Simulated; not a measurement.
PbI2 (CdI2 type, space group No. 164), PBE in a plane-wave PAW code, all energies at zero smearing, with the estimated change up to a 700 eV cutoff added, with one set of potentials and settings (totals compare only within such a set). Cell of 3 atoms (1 Pb, 2 I): -26934.254 eV.

```csv
element,reference phase,E (eV/atom)
Pb,"Fm-3m, 1 atoms in the cell",-11906.4191
I,"Cmce, 4 atoms in the cell",-7512.9095
```

Formation energy per atom, worked out: (-26934.254 − 1×(-11906.4191) − 2×(-7512.9095))/3 = -0.672 eV/atom (-65 kJ per mol of atoms), at 0 K, without zero-point energy or fitted corrections.

Measured, for comparison: ΔH_f (eV/atom) -0.61 [room temperature; 298 K; as given in McBride, Gordon, Reno, NASA TM-4513 (1993)] against -0.67. The calculation is for a static lattice.

Space group P-3m1 (CdI2 type). The PBE relaxation kept the symmetry of its start. The volume lies over 15 % above that of the usual cell of this phase: another minimum, or an error of the functional. A crystal of weakly bound layers computed without a dispersion correction: the cell and the soft elastic constants depend strongly on that. The references are the lowest solids computed at this level, not always the standard phases. Scalar-relativistic: spin–orbit coupling is off unless named, which matters more the heavier the elements.

Potentials: the later of the program's two PAW sets.
